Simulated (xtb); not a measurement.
xtb input (GFN2-xTB):

```bash
xtb mol.xyz --gfn 2 --sp --chrg -1 --uhf 0
```
mol.xyz:
```
3

N      0.00264570     0.14563947     0.02144324
H     -0.80461872    -0.49692176    -0.06396564
H      0.78609879    -0.52255452    -0.08613707
```

End of the output:

```
         :::::::::::::::::::::::::::::::::::::::::::::::::::::
         ::                     SUMMARY                     ::
         :::::::::::::::::::::::::::::::::::::::::::::::::::::
         :: total energy              -4.002808873537 Eh    ::
         :: gradient norm              0.019685995308 Eh/a0 ::
         :: HOMO-LUMO gap             10.505547006203 eV    ::
         ::.................................................::
         :: SCC energy                -4.033452299322 Eh    ::
         :: -> isotropic ES            0.231109476581 Eh    ::
         :: -> anisotropic ES         -0.007564193414 Eh    ::
         :: -> anisotropic XC          0.007402266123 Eh    ::
         :: -> dispersion             -0.000540907625 Eh    ::
         :: repulsion energy           0.030643425785 Eh    ::
         :: add. restraining           0.000000000000 Eh    ::
         :: total charge              -1.000000000000 e     ::
         :::::::::::::::::::::::::::::::::::::::::::::::::::::

           -------------------------------------------------
          |                Property Printout                |
           -------------------------------------------------

    * Orbital Energies and Occupations

         #    Occupation            Energy/Eh            Energy/eV
      -------------------------------------------------------------
         1        2.0000           -0.2298252              -6.2539
         2        2.0000           -0.1468678              -3.9965
         3        2.0000           -0.0362785              -0.9872
         4        2.0000            0.0402352               1.0949 (HOMO)
         5                          0.4263069              11.6004 (LUMO)
         6                          0.4968907              13.5211
      -------------------------------------------------------------
                  HL-Gap            0.3860717 Eh           10.5055 eV
             Fermi-level            0.2332711 Eh            6.3476 eV

     #   Z          covCN         q      C6AA      α(0)
     1   7 N        1.717    -0.823    46.594    10.096
     2   1 H        0.858    -0.088     5.204     3.574
     3   1 H        0.858    -0.088     5.204     3.574

 Mol. C6AA /au·bohr⁶  :        129.317444
 Mol. C8AA /au·bohr⁸  :       2290.492590
 Mol. α(0) /au        :         17.243544

Wiberg/Mayer (AO) data.
largest (>0.10) Wiberg bond orders for each atom

 ---------------------------------------------------------------------------
     #   Z sym  total        # sym  WBO       # sym  WBO       # sym  WBO
 ---------------------------------------------------------------------------
     1   7 N    1.982 --     2 H    0.991     3 H    0.991
     2   1 H    0.992 --     1 N    0.991
     3   1 H    0.992 --     1 N    0.991
 ---------------------------------------------------------------------------

Topologies differ in total number of bonds
Writing topology from bond orders to xtbtopo.mol

molecular dipole:
                 x           y           z       tot (Debye)
 q only:       -0.001      -0.057      -0.008
   full:       -0.010      -0.543      -0.080       1.395
Note: The following floating-point exceptions are signalling: IEEE_DENORMAL
normal termination of xtb
molecular quadrupole (traceless):
                xx          xy          yy          xz          yz          zz
 q only:       -0.283       0.003      -0.024       0.007      -0.050       0.308
  q+dip:       -0.074      -0.000      -0.073       0.003      -0.033       0.147
   full:        0.408      -0.007      -0.073      -0.010       0.039      -0.335

           -------------------------------------------------
          | TOTAL ENERGY               -4.002808873537 Eh   |
          | GRADIENT NORM               0.019685995308 Eh/α |
          | HOMO-LUMO GAP              10.505547006203 eV   |
           -------------------------------------------------

------------------------------------------------------------------------
------------------------------------------------------------------------
 total:
 SCF:
```
